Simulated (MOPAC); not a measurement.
# PM6 run of C2H4ClNO (chloroacetamide)

Aim: the adiabatic ionisation energy of C2H4ClNO (chloroacetamide) at PM6, from 2 runs. 

Program for the calculation: MOPAC 23.2.5.

4 further runs of the same task are left out: 1 that didn't finish, 3 set aside as unsound or not needed.

## 1. Starting point

The species is C2H4ClNO (9 atoms), meant as a singlet with charge 0. As SMILES, `NC(=O)CCl`. All atoms were displaced at random from a relaxed shape. The run starts from this shape.

Bond lengths: N1–C2 1.361 Å, C2–O3 1.193 Å, C2–C4 1.517 Å, C4–Cl5 1.795 Å, N1–H6 1.014 Å, N1–H7 1.008 Å, C4–H8 1.093 Å, C4–H9 1.074 Å. Some angles: N1–C2–O3 124.7°, N1–C2–C4 117.2°, O3–C2–C4 118.1°, C2–C4–Cl5 117.0°, C2–N1–H6 118.2°, C2–N1–H7 121.0°, C2–C4–H8 107.5°, C2–C4–H9 107.8°, Cl5–C4–H8 106.9°, Cl5–C4–H9 107.4°.

## 2. A geometry optimisation at PM6

input.mop reads:

```
PM6 PRECISE GNORM=0.05 MULLIK CYCLES=300 DISP THREADS=1 AUX(PRECISION=6)
C2H4ClNO
NC(=O)CCl
N     -0.098321 +1     1.129002 +1     0.759011 +1
C      0.403973 +1    -0.116689 +1     0.538463 +1
O      1.171905 +1    -0.677045 +1     1.259154 +1
C     -0.029125 +1    -0.823115 +1    -0.732289 +1
Cl    -1.181706 +1     0.049745 +1    -1.796522 +1
H      0.184629 +1     1.618160 +1     1.600835 +1
H     -0.744187 +1     1.550757 +1     0.109874 +1
H     -0.513039 +1    -1.758930 +1    -0.439695 +1
H      0.852245 +1    -1.026500 +1    -1.311973 +1
```

Started as:

```bash
$ mopac input.mop
```

input.out:

```text
MOPAC v23.2.5
PM6 CALCULATION RESULTS
[...]
 *  GNORM      - EXIT WHEN GRADIENT NORM DROPS BELOW 0.050
[...]
           Empirical Formula: C2 H4 N O Cl  =     9 atoms
      MOLECULAR POINT GROUP   :   Cs
[...]
 CYCLE:     1 TIME:   0.008 TIME LEFT:  2.00D  GRAD.:    85.148 HEAT: -54.15346
[...]
 CYCLE:    23 TIME:   0.000 TIME LEFT:  2.00D  GRAD.:     0.049 HEAT: -57.19020
[...]
     SCF FIELD WAS ACHIEVED
[...]
                              SUM =        -57.19020 KCAL/MOL = FINAL HEAT OF FORMATION
          TOTAL ENERGY            =      -1025.45743 EV
          ELECTRONIC ENERGY       =      -3228.89216 EV
          CORE-CORE REPULSION     =       2203.43473 EV
          COSMO AREA              =        113.81 SQUARE ANGSTROMS
          COSMO VOLUME            =         99.72 CUBIC ANGSTROMS
          GRADIENT NORM           =          0.04892          =       0.01631 PER ATOM
          IONIZATION POTENTIAL    =         10.769954 EV
          HOMO LUMO ENERGIES (EV) =        -10.770  0.103
          NO. OF FILLED LEVELS    =         15
          MOLECULAR WEIGHT        =         93.5127         POINT GROUP:  Cs
[...]
                             CARTESIAN COORDINATES
   1    N       -0.104089067     1.142396470     0.767664452
   2    C        0.391594791    -0.123159776     0.502059879
   3    O        1.171021848    -0.652945522     1.278596388
   4    C       -0.036834589    -0.850614399    -0.757998745
   5   Cl       -1.169177098     0.052095775    -1.777090962
   6    H        0.190032578     1.614738252     1.611528193
   7    H       -0.746901710     1.641062816     0.178058628
   8    H       -0.508451065    -1.819350225    -0.478208208
   9    H        0.865026903    -1.095588444    -1.362883371
           Empirical Formula: C2 H4 N O Cl  =     9 atoms
      MOLECULAR POINT GROUP   :   Cs
[...]
              NET ATOMIC CHARGES AND DIPOLE CONTRIBUTIONS
  ATOM NO.   TYPE          CHARGE      No. of ELECS.   s-Pop       p-Pop       d-Pop
    1          N          -0.571119        5.5711     1.47412     4.09699
    2          C           0.598556        3.4014     1.06461     2.33684
    3          O          -0.535283        6.5353     1.85665     4.67863
    4          C          -0.346641        4.3466     1.13632     3.21033
    5         Cl          -0.111867        7.1119     1.99030     5.11451     0.00706
    6          H           0.280050        0.7200     0.71995
    7          H           0.279192        0.7208     0.72081
    8          H           0.203551        0.7964     0.79645
    9          H           0.203562        0.7964     0.79644
 DIPOLE           X         Y         Z       TOTAL
 POINT-CHG.    -1.307     1.102    -1.126     2.047
 HYBRID        -0.180     0.360     0.017     0.403
 SUM           -1.487     1.462    -1.110     2.362
[...]
 * JOB ENDED NORMALLY *
[...]
```

Wall time 0.14 s (1 thread of Arm Neoverse N1, shared host).

Steps, from the record of the run:

| step | energy from the first frame kept (eV) | largest force (eV/Å) |
| --- | --- | --- |
| 0 | 0.0000 | 2.4480 |
| 1 | -0.0395 | 2.1779 |
| 2 | -0.0869 | 0.8695 |
| 3 | -0.1009 | 0.9576 |
| 4 | -0.1134 | 0.4296 |
| 5 | -0.1188 | 0.4248 |
| 6 | -0.1247 | 0.2863 |
| 7 | -0.1282 | 0.2174 |
| 8 | -0.1285 | 0.2405 |
| 9 | -0.1300 | 0.1601 |
| 10 | -0.1309 | 0.0865 |
| 11 | -0.1313 | 0.0734 |
| 12 | -0.1315 | 0.0474 |
| 13 | -0.1316 | 0.0235 |
| 14 | -0.1316 | 0.0158 |
| 15 | -0.1317 | 0.0099 |
| 16 | -0.1317 | 0.0076 |
| 17 | -0.1317 | 0.0062 |
| 18 | -0.1317 | 0.0056 |
| 19 | -0.1317 | 0.0048 |
| 20 | -0.1317 | 0.0018 |
| 21 | -0.1317 | 0.0012 |
| 22 | -0.1317 | 0.0011 |

After the run. Bond lengths: N1–C2 1.385 Å, C2–O3 1.221 Å, C2–C4 1.517 Å, C4–Cl5 1.771 Å, N1–H6 1.011 Å, N1–H7 1.005 Å, C4–H8 1.113 Å, C4–H9 1.113 Å. Some angles: N1–C2–O3 120.2°, N1–C2–C4 119.8°, O3–C2–C4 120.0°, C2–C4–Cl5 114.5°, C2–N1–H6 118.9°, C2–N1–H7 124.8°, C2–C4–H8 109.2°, C2–C4–H9 109.2°, Cl5–C4–H8 108.5°, Cl5–C4–H9 108.5°.

## 3. The doublet cation: a structure relaxation at PM6

run.mop reads:

```
PM6 DOUBLET UHF GNORM=0.05 CYCLES=300 CHARGE=1 DISP AUX(PRECISION=6) T=10M THREADS=1
C2H4ClNO

N     -0.104089 1     1.142396 1     0.767664 1
C      0.391595 1    -0.123160 1     0.502060 1
O      1.171022 1    -0.652946 1     1.278596 1
C     -0.036835 1    -0.850614 1    -0.757999 1
Cl    -1.169177 1     0.052096 1    -1.777091 1
H      0.190033 1     1.614738 1     1.611528 1
H     -0.746902 1     1.641063 1     0.178059 1
H     -0.508451 1    -1.819350 1    -0.478208 1
H      0.865027 1    -1.095588 1    -1.362883 1
```

Started as:

```bash
$ mopac run.mop
```

run.out, shortened:

```text
MOPAC v23.2.5
PM6 CALCULATION RESULTS
[...]
 *  GNORM      - EXIT WHEN GRADIENT NORM DROPS BELOW 0.050
[...]
           Empirical Formula: C2 H4 N O Cl  =     9 atoms
      MOLECULAR POINT GROUP   :   Cs
[...]
 CYCLE:     1 TIME:   0.016 TIME LEFT: 10.00M  GRAD.:   113.203 HEAT:  176.6041
[...]
 CYCLE:    28 TIME:   0.004 TIME LEFT: 10.00M  GRAD.:     0.047 HEAT:  169.1068
[...]
     SCF FIELD WAS ACHIEVED
[...]
                              SUM =        169.10680 KCAL/MOL = FINAL HEAT OF FORMATION
          TOTAL ENERGY            =      -1015.64427 EV
          ELECTRONIC ENERGY       =      -3201.82393 EV
          CORE-CORE REPULSION     =       2186.17966 EV
          COSMO AREA              =        114.40 SQUARE ANGSTROMS
          COSMO VOLUME            =        100.32 CUBIC ANGSTROMS
          GRADIENT NORM           =          0.04672          =       0.01557 PER ATOM
          IONIZATION POTENTIAL    =         15.596078 EV
          ALPHA SOMO LUMO (EV)    =        -15.600 -5.959
          BETA  SOMO LUMO (EV)    =        -15.596 -8.610
          NO. OF ALPHA ELECTRONS  =         15
          NO. OF BETA  ELECTRONS  =         14
          MOLECULAR WEIGHT        =         93.5127         POINT GROUP:  Cs
[...]
                             CARTESIAN COORDINATES
[...]
              NET ATOMIC CHARGES AND DIPOLE CONTRIBUTIONS
  ATOM NO.   TYPE          CHARGE      No. of ELECS.   s-Pop       p-Pop       d-Pop
    1          N          -0.065296        5.0653     1.54675     3.51854
    2          C           0.518036        3.4820     1.13644     2.34553
    3          O          -0.189259        6.1893     1.85546     4.33379
    4          C          -0.392734        4.3927     1.12785     3.26488
    5         Cl           0.016625        6.9834     1.99166     4.98399     0.00772
    6          H           0.295761        0.7042     0.70424
    7          H           0.296836        0.7032     0.70316
    8          H           0.260133        0.7399     0.73987
    9          H           0.259897        0.7401     0.74010
 DIPOLE           X         Y         Z       TOTAL
 POINT-CHG.     0.644     2.438     2.892     3.836
 HYBRID        -0.128     0.653     0.338     0.746
 SUM            0.516     3.090     3.230     4.500
[...]
                    (S**2)  =    0.777353
[...]
 * JOB ENDED NORMALLY *
[...]
```

It took 0.18 s on 1 thread of Arm Neoverse N1, shared host.

Step by step:

```
step  energy from the first frame kept (eV)  largest force (eV/Å)
   0                                 0.0000                4.0060
   2                                -0.2600                1.3206
   4                                -0.3007                0.5116
   6                                -0.3189                0.3550
   8                                -0.3234                0.1101
  10                                -0.3247                0.0456
  12                                -0.3251                0.0224
  14                                -0.3251                0.0075
  16                                -0.3251                0.0022
  18                                -0.3251                0.0020
  20                                -0.3251                0.0015
  22                                -0.3251                0.0013
  24                                -0.3251                0.0025
  26                                -0.3251                0.0014
  27                                -0.3251                0.0013
```

After the run. Bond lengths: N1–C2 1.545 Å, C2–O3 1.187 Å, C2–C4 1.485 Å, C4–Cl5 1.749 Å, N1–H6 1.025 Å, N1–H7 1.021 Å, C4–H8 1.132 Å, C4–H9 1.132 Å. Some angles: N1–C2–O3 111.4°, N1–C2–C4 116.6°, O3–C2–C4 132.0°, C2–C4–Cl5 115.4°, C2–N1–H6 118.7°, C2–N1–H7 125.3°, C2–C4–H8 109.5°, C2–C4–H9 109.5°, Cl5–C4–H8 109.2°, Cl5–C4–H9 109.2°.

## 4. Results

Level: PM6.

```
                                                               quantity           value
                                    run 1, PM6: total energy at the end    -37.68487 Eh
                                              run 1, PM6: dipole moment          2.36 D
                                                run 1, PM6: HOMO energy       -10.77 eV
                                                run 1, PM6: LUMO energy         0.10 eV
                                              run 1, PM6: HOMO–LUMO gap        10.87 eV
                                          run 1, PM6: heat of formation  -57.2 kcal/mol
                                doublet cation: total energy at the end    -37.32424 Eh
                             doublet cation: HOMO energy (over α and β)       -15.60 eV
                             doublet cation: LUMO energy (over α and β)        -8.61 eV
                                      doublet cation: heat of formation  169.1 kcal/mol
                                                   doublet cation: ⟨S²⟩           0.777
adiabatic ionisation energy (to the doublet cation, no zero-point term)        9.813 eV
```

**Reading.** The adiabatic ionisation energy (to the doublet cation, no zero-point term) is 9.81 eV (226 kcal/mol). The optimisation (run 1, PM6) took 22 steps and changed the energy by -0.132 eV. Mulliken charges (run 1, PM6) run from -0.76 on N1 to +0.66 on C2. The optimisation (doublet cation) took 27 steps and changed the energy by -0.325 eV.
